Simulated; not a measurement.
input.yaml

```yaml
crystal:
  periodic: [false, false, false]
  atoms:
    - { symbol: B, position_ang: [0.0, 0.0, 0.0] }
    - { symbol: C, position_ang: [0.0, 0.0, 1.95] }
    - { symbol: H, position_ang: [-0.9996, -0.3092, 2.3205] }
    - { symbol: H, position_ang: [0.7676, -0.7111, 2.3205] }
    - { symbol: H, position_ang: [0.232, 1.0203, 2.3205] }
    - { symbol: H, position_ang: [1.0305, 0.0, -0.595] }
    - { symbol: H, position_ang: [-1.0305, 0.0, -0.595] }
    - { symbol: H, position_ang: [-0.1908, -1.4011, 0.4698] }
    - { symbol: H, position_ang: [-0.1595, -1.1709, 1.3616] }
basis:
  gaussian: { orbitals: def2-SVP }
hamiltonian:
  xc: b3lyp
  dispersion: d4
relax:
  f_tol: 0.15
  max_steps: 25
  restrain:
    - { distance: [0, 7], at: 2.39, k: 30.0 }
    - { distance: [8, 1], at: 2.31, k: 30.0 }
    - { distance: [0, 1], at: 1.6, k: 30.0 }
    - { distance: [8, 7], at: 0.66, k: 30.0 }
```

Command:

```bash
$ dft run input.yaml --threads 1 --pin off --max-ram 2048MiB --backend cpu --events-out ev --progress --plain --runs-dir out
```

Hardware: 1 thread of Arm Neoverse V1, on a shared host.

Roughly how long does this run take, and how much memory?

18 s, with a peak of 0.12 GiB, for 10 ionic steps.
